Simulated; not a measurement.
C3H9N, triplet, at the geometry of the source list (a higher spin typed on purpose: for a closed-shell molecule this is an excited state). Base run: the program with MP2/6-31G*.

Here is a job for the program.
Input:
```yaml
crystal:
  periodic: [false, false, false]
  atoms:
    - {symbol: C, position_ang: [-0.35760000, 1.30020000, 0.29480000]}
    - {symbol: N, position_ang: [-0.13680000, -0.12320000, 0.43870000]}
    - {symbol: C, position_ang: [1.26680000, -0.45270000, 0.30920000]}
    - {symbol: C, position_ang: [-0.94200000, -0.87700000, -0.49870000]}
    - {symbol: H, position_ang: [-0.06670000, 1.67800000, -0.69890000]}
    - {symbol: H, position_ang: [0.22140000, 1.82880000, 1.05040000]}
    - {symbol: H, position_ang: [-1.41340000, 1.51470000, 0.45250000]}
    - {symbol: H, position_ang: [1.67370000, -0.20010000, -0.68350000]}
    - {symbol: H, position_ang: [1.39910000, -1.52030000, 0.47740000]}
    - {symbol: H, position_ang: [1.83160000, 0.09110000, 1.06470000]}
    - {symbol: H, position_ang: [-0.69290000, -0.65480000, -1.54910000]}
    - {symbol: H, position_ang: [-0.79050000, -1.94100000, -0.32350000]}
    - {symbol: H, position_ang: [-1.99270000, -0.64360000, -0.33410000]}
basis:
  gaussian:
    orbitals: 6-31G*
magnetization: {spin_polarized: true, initial_magnetization: 2}
correlation: {method: mp2}
```

The base run was repeated with changes; each row names its change, and settings that it needs were set with it.

```csv
change,basis functions,E (Eh),MP2 correlation (Eh),core-seconds (rough)
base,78,-173.54881,-0.55368,2
basis = STO-3G,29,-170.94344,-0.19111,1
basis = def2-SVP,101,-173.49966,-0.59638,7
basis = pcseg-1,101,-173.59107,-0.59672,2
basis = 6-31G**,105,-173.62130,-0.61124,3
basis = 6-311G**,126,-173.71898,-0.63009,5
basis = 6-311++G**,151,-173.76343,-0.61787,9
basis = def2-SVPD,152,-173.56980,-0.61683,10
basis = aug-pcseg-1,173,-173.67034,-0.60379,20
basis = def2-TZVP,178,-173.82100,-0.70378,20
basis = pc-2,246,-173.85221,-0.71704,40
basis = pcseg-2,246,-173.85068,-0.71626,50
basis = cc-pVTZ,246,-173.84636,-0.73042,10
```

Totals compare only among sets that treat the same electrons; sets with core potentials leave the core out.
